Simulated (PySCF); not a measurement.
CH4S, charge -1, doublet, at the geometry of the source list (a state made from the parent by changing its charge; the spin is typed, not shown lowest) (in this run its highest filled SCF level lies above zero, so its values depend strongly on the basis, on diffuse functions most of all); PBE0/6-31G* (PySCF).

Starting point, a job that works:

PySCF was given this input:
```python
from pyscf import gto, scf, dft

mol = gto.M(
    atom='''
C    -0.504200   -0.012300    0.008300
S     1.128500    0.789100   -0.087100
H    -0.605500   -0.527600    0.959000
H    -1.239600    0.782800   -0.061800
H    -0.623300   -0.701600   -0.821700
H     1.844000   -0.330500    0.003300
''',
    basis='6-31g*',
    charge=-1,
    spin=1,
    verbose=4,
)

mf = dft.UKS(mol)
mf.xc = 'pbe0'
mf.kernel()
```

It converges to -438.36307 Eh.

Edit:
```diff
 mf = dft.UKS(mol)
-mf.xc = 'pbe0'
+mf.xc = '0.25*HF + 0.75*PBE + PBE'
 mf.kernel()
```

Problem. Predict the outcome of the edited job.

Solution. The text has no comma between exchange and correlation. The run ends without an error, but with the wrong result: -471.26681 Eh against -438.36307 Eh for the correct input (-32.90 Eh). Signs: functional in use 0.25*HF + 0.75*PBE + PBE in place of pbe0; <S^2> 0.78 in place of 0.75.

Edit:
```diff
 mf = dft.UKS(mol)
-mf.xc = 'pbe0'
+mf = mf.define_xc_('0.25*HF + 0.75*PBE, PBE', xctype='GGA')
 mf.kernel()
```

Problem. What does the program do after this edit?

Solution. The hybrid was given through define_xc_ with an HF term. The run ends without an error, but the exact-exchange term is dropped: -430.43400 Eh against -438.36307 Eh for the correct input.

Edit:
```diff
 mf = dft.UKS(mol)
-mf.xc = 'pbe0'
+mf.xc = '25*HF + 0.75*PBE, PBE'
 mf.kernel()
```

Problem. What happens when this is run?

Solution. Exact exchange was typed in per cent. The run doesn't converge: `SCF not converged.`.
